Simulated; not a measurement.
Input file:

```yaml
crystal:
  periodic: [false, false, false]
  atoms:
    - {symbol: Si, position_ang: [0.000000, 0.032451, 1.129510]}
    - {symbol: Si, position_ang: [0.000000, -0.081251, -1.258412]}
    - {symbol: H, position_ang: [0.000000, 1.366573, 1.790713]}
    - {symbol: H, position_ang: [1.197704, -0.720972, 1.609075]}
    - {symbol: H, position_ang: [-1.197704, -0.720972, 1.609075]}
    - {symbol: H, position_ang: [0.000000, 1.435141, -1.417119]}
basis:
  gaussian: {orbitals: cc-pVDZ}
magnetization: {spin_polarized: false}
hamiltonian: {xc: {name: PBE0}}
correlation: {method: ccsd, electrons: valence, diis_vectors: 1}
scf: {lower_state_search: light}
nroots: 3
```

```sh
$ dft run in.yaml --threads 1 --pin off --events-out ev --progress --plain --max-ram 2393MiB
```

(1) What does the program do with this input?

Answers

(1) Refused. The input was made wrong on purpose (unknown input key), so the run isn't a sound calculation of what was asked.
```
Error: YAML parse error: error: line 16 column 1: unknown field `nroots`, expected one of crystal, accuracy, basis, kpoints, hamiltonian, magnetization, projection, total_charge, correlation, batch, efield, external_charges, scf, relax, neb, saddle, md, ramp, phonons, dielectric, real_time, elastic, magnetic_configurations, gw, evaluate, workflow, output, checkpoint, execution
  --> <input>:16:1
   |
14 | correlation: {method: ccsd, electrons: valence, diis_vectors: 1}
15 | scf: {lower_state_search: light}
16 | nroots: 3
   | ^ unknown field `nroots`, expected one of crystal, accuracy, basis, kpoints, hamiltonian, magnetization, projection, total_charge, correlation, batch, efield, external_charges, scf, relax, neb, saddle, md, ramp, phonons, dielectric, real_time, elastic, magnetic_configurations, gw, evaluate, workflow, output, checkpoint, execution
```

Timing: the CCSD/cc-pVDZ run behind this (6 atoms in its input) lasted 0.03 s of wall time on one thread of Arm Neoverse V2. The host was shared, so the time is rough. The program was a development build.
